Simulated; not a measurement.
in.yaml

```yaml
crystal:
  periodic: [false, false, false]
  atoms:
    - {symbol: Al, position_ang: [0.000000, 0.116114, 0.000000]}
    - {symbol: H, position_ang: [0.000000, 0.459602, -3.152035]}
    - {symbol: H, position_ang: [0.000000, 0.459616, 3.152033]}
    - {symbol: H, position_ang: [0.000000, -4.027483, 0.000009]}
basis:
  gaussian: {orbitals: def2-mTZVP}
total_charge: 1
magnetization: {spin_polarized: false, initial_magnetization: 2}
correlation: {active_space: {window: {electrons: 1, orbitals: 2}}}
```

```sh
$ dft run in.yaml --threads 1 --pin off --events-out ev --progress --plain --max-ram 2393MiB
```

Q: One thing in this input was set wrong on purpose, beside settings that are merely unusual. What is the gravest fault, and what does the program do?

A: Multiplicity of wrong parity. How the run ends: refused.
```
Error: a molecule whose nuclei and cores have a total charge of 16 cannot have a net charge of 1 together with 2 unpaired electrons
```

Cost: the calculation behind this (4 atoms in its input) lasted 0.1 s of wall time on one thread of Intel Xeon at 2.5 GHz. The host was shared, so the time is rough. The program was a development build.
